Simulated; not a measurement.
Molecule: S₂, net charge 0, triplet state. 
Coordinates optimised at B3LYP-D3(BJ)/def2-TZVP:
```xyz
2

S      0.0000     0.0000    -0.9518
S      0.0000     0.0000     0.9518
```
Charge 0, spin multiplicity 3.

Wanted: vertical singlet-triplet gap (E(singlet) - E(triplet); the singlet is one closed-shell determinant, which may describe it poorly; each state is the SCF solution reached for its spin; for the singlet the Hartree-Fock reference is unstable and T1 is 0.014), in eV. Frozen core in correlated methods unless marked; unrestricted references for open shells; no spin-orbit coupling. Non-relativistic. Basis-set limits of correlation are two-point, X^-3; Hartree-Fock from the larger set.

```tsv
level	program	vertical singlet-triplet gap (eV)
HF/aug-cc-pV(D+d)Z	unnamed code	1.47
HF/def2-TZVPPD	unnamed code	1.49
HF/def2-QZVPPD	unnamed code	1.49
MP2/aug-cc-pV(D+d)Z	unnamed code	0.88
MP2/def2-SVPD	unnamed code	0.89
MP2/CBS(aug-cc-pV(T+d)Z,aug-cc-pV(Q+d)Z)	unnamed code	0.75
RI-MP2/def2-TZVPPD	unnamed code	0.82
RI-MP2/def2-QZVPPD	unnamed code	0.78
SCS-MP2/aug-cc-pV(T+d)Z	unnamed code	0.63
CCSD(T)/CBS(aug-cc-pV(T+d)Z,aug-cc-pV(Q+d)Z)	unnamed code	0.73
```
